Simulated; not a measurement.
Born–Oppenheimer molecular dynamics of C2H6O + H4N (14 atoms, charge 1, multiplicity 1). It starts from a relaxed structure.

All numbers below come from RKS BLYP-D4/STO-3G.

```json
{
  "ensemble": "NVT, Langevin thermostat",
  "time step": "0.25 fs",
  "steps asked": "400",
  "set temperature": "500 K",
  "friction": "0.05 /fs",
  "seed": "575841"
}
```

Frames 2.5 fs apart, positions in Å, forces in eV/Å.

Velocities at 27.5 fs (Å/ps):

```
N 3.71 -14.25 0.53
H 19.99 17.66 -6.39
H -10.04 23.31 6.74
H 34.97 -9.81 18.80
H 23.40 -7.67 34.71
C 3.20 6.57 -4.85
C -3.28 -0.86 -9.35
O -4.42 -9.63 5.97
H 24.04 9.33 12.91
H -39.95 -9.14 27.62
H -3.82 6.09 -11.92
H 10.11 14.38 -4.94
H -14.20 -25.41 8.31
H 5.11 3.14 -19.26
```

```xyz
14
Properties=species:S:1:pos:R:3:forces:R:3 time_fs=27.5 energy_less_start_eV=0.915 T=505
N -0.018 0.064 -2.225 -0.83 -0.55 1.36
H -0.593 0.671 -2.818 -0.22 2.41 -1.03
H -0.789 -0.655 -2.114 0.61 -1.14 0.66
H 0.480 0.479 -1.100 -0.81 -0.32 -0.35
H 0.712 -0.322 -2.855 0.78 -0.70 -0.63
C -0.715 -0.405 1.536 -0.18 -3.97 -0.12
C 0.769 -0.225 1.123 0.54 -0.32 1.35
O 0.955 0.773 -0.034 -1.01 1.50 2.56
H -0.927 -1.172 2.371 1.40 0.92 -0.57
H -1.218 -0.968 0.707 -0.61 1.41 -0.05
H -1.102 0.498 1.942 -1.35 1.82 -0.16
H 1.232 -1.180 0.831 0.39 -0.34 -0.25
H 1.301 0.232 2.012 0.27 -0.23 -0.70
H 0.373 1.529 0.482 1.02 -0.50 -2.05
14
Properties=species:S:1:pos:R:3:forces:R:3 time_fs=30 energy_less_start_eV=0.553 T=698
N -0.006 0.036 -2.225 -1.46 1.91 0.27
H -0.539 0.744 -2.877 1.31 -0.27 0.90
H -0.811 -0.655 -2.084 0.94 -0.69 0.06
H 0.546 0.461 -1.077 -1.41 -0.50 -0.93
H 0.795 -0.342 -2.787 0.01 -0.85 -0.64
C -0.711 -0.402 1.532 -1.45 -0.91 0.84
C 0.758 -0.229 1.094 0.70 -0.83 1.98
O 0.943 0.755 -0.014 0.54 0.96 0.77
H -0.828 -1.108 2.402 0.89 0.39 -0.15
H -1.310 -0.943 0.777 -0.38 0.74 -0.51
H -1.155 0.561 1.921 0.11 -0.50 -0.84
H 1.280 -1.165 0.793 -0.15 -0.11 -0.17
H 1.264 0.174 2.027 0.38 0.05 -0.87
H 0.397 1.531 0.382 -0.03 0.61 -0.70
14
Properties=species:S:1:pos:R:3:forces:R:3 time_fs=32.5 energy_less_start_eV=0.520 T=764
N -0.001 0.013 -2.229 1.14 1.62 -0.48
H -0.436 0.782 -2.891 0.62 -1.11 1.03
H -0.769 -0.711 -2.037 0.64 -0.06 -0.42
H 0.543 0.469 -1.115 -0.92 -0.91 -0.16
H 0.873 -0.383 -2.763 -1.58 -0.15 0.36
C -0.716 -0.413 1.530 -1.41 1.11 0.07
C 0.751 -0.242 1.070 0.32 -1.20 1.57
O 0.934 0.742 0.009 0.80 1.55 -2.11
H -0.694 -1.024 2.428 -0.05 -0.76 0.63
H -1.404 -0.863 0.802 -0.06 -0.34 -0.40
H -1.200 0.571 1.868 0.90 -0.82 -0.55
H 1.337 -1.160 0.726 -0.93 0.45 0.13
H 1.245 0.106 2.011 0.66 0.40 -0.32
H 0.413 1.595 0.225 -0.14 0.23 0.65
14
Properties=species:S:1:pos:R:3:forces:R:3 time_fs=35 energy_less_start_eV=0.966 T=502
N 0.008 -0.013 -2.236 3.29 -0.29 1.02
H -0.288 0.765 -2.862 -1.20 0.22 -0.52
H -0.678 -0.769 -1.949 -0.40 0.22 -0.84
H 0.503 0.439 -1.180 -0.16 -0.66 0.89
H 0.887 -0.443 -2.719 -1.27 -0.03 0.35
C -0.729 -0.414 1.530 -0.80 -1.36 -0.63
C 0.742 -0.252 1.062 -0.19 0.13 1.20
O 0.931 0.735 0.014 -0.10 3.64 -3.75
H -0.546 -0.991 2.468 -1.21 -0.38 -0.30
H -1.496 -0.822 0.782 1.26 -0.43 0.92
H -1.177 0.539 1.804 0.21 1.04 0.49
H 1.323 -1.125 0.650 -0.72 -0.20 0.26
H 1.261 0.080 2.000 0.46 0.21 -0.33
H 0.413 1.688 0.103 0.82 -2.10 1.23
14
Properties=species:S:1:pos:R:3:forces:R:3 time_fs=37.5 energy_less_start_eV=1.197 T=412
N 0.025 -0.040 -2.239 1.35 0.06 2.75
H -0.230 0.744 -2.842 -1.73 1.00 -1.06
H -0.628 -0.787 -1.913 -1.21 -0.07 -0.89
H 0.481 0.371 -1.188 0.42 0.18 1.26
H 0.831 -0.469 -2.685 1.57 -1.31 -1.08
C -0.748 -0.426 1.534 0.51 -1.24 -0.19
C 0.722 -0.257 1.056 0.58 0.61 0.82
O 0.926 0.737 0.007 0.36 1.62 -4.13
H -0.475 -0.976 2.492 -1.87 -0.24 -0.77
H -1.516 -0.808 0.773 1.19 -0.56 1.17
H -1.115 0.556 1.788 -0.31 1.24 0.73
H 1.275 -1.108 0.576 -0.56 -0.46 0.55
H 1.317 0.090 1.966 -0.21 -0.28 -0.60
H 0.450 1.658 0.076 -0.09 -0.54 1.44
14
Properties=species:S:1:pos:R:3:forces:R:3 time_fs=40 energy_less_start_eV=0.780 T=707
N 0.039 -0.068 -2.237 1.44 1.28 1.40
H -0.286 0.734 -2.871 -0.42 -0.82 0.44
H -0.656 -0.760 -1.901 -1.42 -0.57 -0.80
H 0.500 0.305 -1.097 0.17 0.87 -0.31
H 0.817 -0.575 -2.713 0.36 -0.43 -0.56
C -0.770 -0.448 1.543 2.36 2.41 0.95
C 0.712 -0.264 1.047 0.17 0.68 0.22
O 0.920 0.748 -0.018 1.11 -1.29 -2.53
H -0.503 -0.979 2.481 -1.51 -0.61 0.04
H -1.469 -0.834 0.818 -0.64 -1.11 -0.39
H -1.071 0.611 1.807 -0.26 -0.84 0.16
H 1.216 -1.111 0.554 -0.05 -1.01 0.25
H 1.347 0.094 1.899 -0.11 -0.26 0.08
H 0.445 1.602 0.136 -1.21 1.69 1.04
14
Properties=species:S:1:pos:R:3:forces:R:3 time_fs=42.5 energy_less_start_eV=0.617 T=694
N 0.054 -0.085 -2.224 0.46 -1.92 0.95
H -0.343 0.675 -2.871 0.35 -0.56 0.16
H -0.761 -0.769 -1.951 0.84 0.82 -0.92
H 0.543 0.302 -1.025 -0.98 0.52 -2.13
H 0.817 -0.705 -2.745 -1.50 1.25 0.48
C -0.778 -0.468 1.557 2.04 3.29 -1.22
C 0.707 -0.275 1.044 -0.24 -0.65 -0.99
O 0.916 0.755 -0.051 0.01 1.07 1.58
H -0.610 -1.024 2.438 -0.38 -1.38 2.08
H -1.425 -0.956 0.844 -0.79 -0.35 -0.58
H -1.048 0.601 1.822 -0.79 -1.07 -0.01
H 1.148 -1.178 0.563 0.04 -0.28 0.30
H 1.343 0.085 1.853 0.60 0.08 0.94
H 0.386 1.614 0.258 0.34 -0.81 -0.64
14
Properties=species:S:1:pos:R:3:forces:R:3 time_fs=45 energy_less_start_eV=0.587 T=651
N 0.074 -0.102 -2.207 -0.54 -3.41 1.06
H -0.329 0.593 -2.846 -0.11 1.53 -1.37
H -0.813 -0.738 -2.025 1.37 0.69 -0.01
H 0.566 0.344 -1.061 -1.27 -0.10 -1.90
H 0.740 -0.760 -2.771 -0.63 1.01 0.43
C -0.761 -0.464 1.561 0.10 -1.15 -0.72
C 0.697 -0.288 1.043 1.21 -1.07 -0.47
O 0.910 0.766 -0.079 -0.38 1.29 3.59
H -0.737 -1.105 2.476 0.27 0.55 0.10
H -1.397 -1.086 0.850 0.28 1.33 0.31
H -1.073 0.562 1.795 -1.22 0.11 0.21
H 1.082 -1.264 0.605 0.08 0.76 0.27
H 1.367 0.080 1.864 -0.03 -0.23 -0.10
H 0.338 1.595 0.317 0.88 -1.30 -1.41
14
Properties=species:S:1:pos:R:3:forces:R:3 time_fs=47.5 energy_less_start_eV=0.817 T=527
N 0.098 -0.114 -2.185 -1.99 -0.59 -2.98
H -0.278 0.584 -2.903 0.58 0.60 0.20
H -0.789 -0.682 -2.088 -0.29 -0.40 0.96
H 0.512 0.377 -1.185 0.32 0.16 1.19
H 0.669 -0.764 -2.795 0.96 0.00 0.30
C -0.738 -0.464 1.561 -1.83 -2.58 0.57
C 0.686 -0.298 1.037 2.59 -0.18 0.44
O 0.913 0.782 -0.095 0.70 -2.56 1.02
H -0.839 -1.188 2.482 1.02 1.90 -0.97
H -1.366 -1.107 0.863 0.31 1.38 -0.14
H -1.150 0.528 1.760 -0.89 0.31 0.38
H 1.006 -1.318 0.670 0.51 0.81 -0.28
H 1.416 0.075 1.860 -0.89 -0.62 -0.92
H 0.352 1.510 0.286 -1.11 1.78 0.25
14
Properties=species:S:1:pos:R:3:forces:R:3 time_fs=50 energy_less_start_eV=1.038 T=482
N 0.126 -0.120 -2.169 -3.34 0.50 -4.92
H -0.173 0.591 -2.951 0.34 -0.13 1.06
H -0.789 -0.664 -2.101 -0.09 -0.02 0.87
H 0.461 0.467 -1.238 1.27 -0.43 2.41
H 0.670 -0.757 -2.792 1.71 -0.79 0.34
C -0.724 -0.475 1.549 -2.67 0.99 -0.32
C 0.689 -0.305 1.029 2.03 0.24 -0.14
O 0.916 0.793 -0.109 0.27 -2.15 0.90
H -0.834 -1.152 2.407 0.89 0.28 1.01
H -1.335 -1.061 0.845 -0.24 0.38 -0.90
H -1.251 0.510 1.753 0.41 -0.85 0.08
H 0.990 -1.341 0.723 0.67 0.59 -0.78
H 1.417 0.059 1.811 -0.35 -0.21 -0.12
H 0.318 1.502 0.270 -0.90 1.59 0.50
14
Properties=species:S:1:pos:R:3:forces:R:3 time_fs=52.5 energy_less_start_eV=1.090 T=509
N 0.146 -0.123 -2.177 -1.92 -0.93 -2.82
H -0.066 0.583 -2.947 -0.20 0.25 -0.06
H -0.798 -0.661 -2.086 0.70 0.56 0.22
H 0.455 0.536 -1.165 0.69 -1.80 0.35
H 0.740 -0.832 -2.742 0.36 0.45 1.13
C -0.722 -0.469 1.542 -2.16 2.61 -2.66
C 0.707 -0.310 1.022 -1.20 0.73 -2.01
O 0.914 0.799 -0.114 -1.38 1.04 2.83
H -0.771 -1.078 2.375 0.41 -2.04 3.03
H -1.306 -0.994 0.783 -0.35 -0.43 -0.59
H -1.359 0.436 1.776 1.13 -0.09 -0.06
H 1.017 -1.315 0.730 0.71 -0.50 -1.19
H 1.390 0.035 1.734 1.94 1.08 2.44
H 0.247 1.553 0.281 1.26 -0.93 -0.61
14
Properties=species:S:1:pos:R:3:forces:R:3 time_fs=55 energy_less_start_eV=0.791 T=643
N 0.151 -0.128 -2.192 0.58 -1.84 -0.63
H 0.006 0.563 -2.963 -0.26 0.47 -0.81
H -0.770 -0.646 -2.066 -0.14 0.13 -0.18
H 0.469 0.504 -1.091 0.06 -1.64 -1.35
H 0.825 -0.905 -2.623 -0.88 1.57 1.03
C -0.724 -0.451 1.526 -0.77 -1.25 -0.78
C 0.714 -0.313 1.015 1.53 1.41 -0.19
O 0.907 0.809 -0.102 -0.22 0.21 2.74
H -0.652 -1.056 2.452 -0.26 -0.62 -0.27
H -1.295 -0.919 0.695 -0.05 -0.92 0.51
H -1.390 0.358 1.783 0.35 1.98 0.41
H 1.081 -1.330 0.678 -0.10 0.79 -0.55
H 1.462 0.070 1.759 -0.32 -0.18 0.29
H 0.267 1.545 0.278 0.47 -0.12 -0.22
```

Of the whole run (100 fs, mean temperature of the second half 491 K): A run of 0.1 ps of so small a system gives no equilibrium averages. Limits of this set-up: minimal basis.

Run time: 6.5 min on 1 thread of Intel(R) Xeon(R) 6975P-C (Granite Rapids), with other jobs on the host, peak memory 0.1 GiB.
